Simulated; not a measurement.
A relaxation, step by step

C2H3FO2 (SMILES O=C=O.CF), singlet, PBE0-D4/def2-TZVP. Settings:

```yaml
hamiltonian: {xc: pbe0, dispersion: d4}
relax: {f_tol: 0.005, max_steps: 200}
```

Start (the SMILES describes the start alone):

O1  (-1.062, -0.431, -1.695)
C2  (-0.039, -0.099, -2.170)
O3  (0.965, 0.226, -2.681)
C4  (-0.009, 0.051, 1.347)
F5  (0.914, 0.313, 0.347)
H6  (0.394, -0.726, 2.034)
H7  (-0.954, -0.313, 0.892)
H8  (-0.210, 0.979, 1.925)
(Å)

```tsv
step	energy less the last (meV)	largest force component (eV/Å)
1	62.3	1.634
2	2.6	0.171
3	0.3	0.076
4	0.2	0.066
5	0.0	0.008
6	0.0	0.003
```

Step 2, positions (Å) and forces (eV/Å):

```csv
atom,x,y,z,Fx,Fy,Fz
O1,-1.054,-0.434,-1.827,0.171,0.053,-0.007
C2,-0.037,-0.103,-2.276,-0.105,-0.028,-0.076
O3,0.962,0.222,-2.760,-0.064,-0.024,0.096
C4,-0.015,0.051,1.418,-0.101,-0.026,0.138
F5,0.882,0.305,0.399,-0.030,-0.008,0.038
H6,0.409,-0.711,2.085,-0.064,0.138,-0.134
H7,-0.955,-0.309,0.983,0.150,0.056,0.059
H8,-0.191,0.980,1.978,0.043,-0.162,-0.114
```

Step 3, positions (Å) and forces (eV/Å):

| atom | x | y | z | Fx | Fy | Fz |
| --- | --- | --- | --- | --- | --- | --- |
| O1 | -1.049 | -0.431 | -1.796 | -0.030 | -0.013 | 0.058 |
| C2 | -0.037 | -0.102 | -2.252 | -0.033 | -0.006 | -0.076 |
| O3 | 0.959 | 0.221 | -2.740 | 0.062 | 0.017 | 0.016 |
| C4 | -0.017 | 0.050 | 1.405 | -0.019 | -0.005 | 0.025 |
| F5 | 0.883 | 0.306 | 0.389 | 0.015 | 0.005 | -0.010 |
| H6 | 0.404 | -0.710 | 2.066 | 0.002 | 0.000 | -0.006 |
| H7 | -0.950 | -0.307 | 0.967 | 0.002 | 0.001 | -0.003 |
| H8 | -0.192 | 0.973 | 1.961 | 0.002 | 0.001 | -0.005 |

Step 4, positions (Å) and forces (eV/Å):

```json
{"atom": "O1", "x": "-1.051", "y": "-0.432", "z": "-1.797", "Fx": "0.008", "Fy": "0.001", "Fz": "0.035"}
{"atom": "C2", "x": "-0.038", "y": "-0.103", "z": "-2.253", "Fx": "-0.024", "Fy": "-0.004", "Fz": "-0.066"}
{"atom": "O3", "x": "0.958", "y": "0.221", "z": "-2.740", "Fx": "0.016", "Fy": "0.003", "Fz": "0.030"}
{"atom": "C4", "x": "-0.017", "y": "0.051", "z": "1.406", "Fx": "-0.008", "Fy": "-0.002", "Fz": "0.011"}
{"atom": "F5", "x": "0.886", "y": "0.308", "z": "0.393", "Fx": "0.010", "Fy": "0.003", "Fz": "-0.011"}
{"atom": "H6", "x": "0.403", "y": "-0.711", "z": "2.066", "Fx": "0.003", "Fy": "-0.004", "Fz": "0.002"}
{"atom": "H7", "x": "-0.949", "y": "-0.306", "z": "0.964", "Fx": "-0.004", "Fy": "-0.001", "Fz": "-0.003"}
{"atom": "H8", "x": "-0.193", "y": "0.973", "z": "1.963", "Fx": "0.000", "Fy": "0.005", "Fz": "0.002"}
```

Last step (6):

O1  (-1.049, -0.433, -1.793)
C2  (-0.039, -0.104, -2.257)
O3  (0.958, 0.219, -2.742)
C4  (-0.017, 0.051, 1.406)
F5  (0.887, 0.312, 0.395)
H6  (0.402, -0.713, 2.064)
H7  (-0.948, -0.304, 0.961)
H8  (-0.194, 0.971, 1.966)
(Å)

Hardware: 4 CPU threads of an Arm Neoverse V1, shared host. Wall time about 13 s.
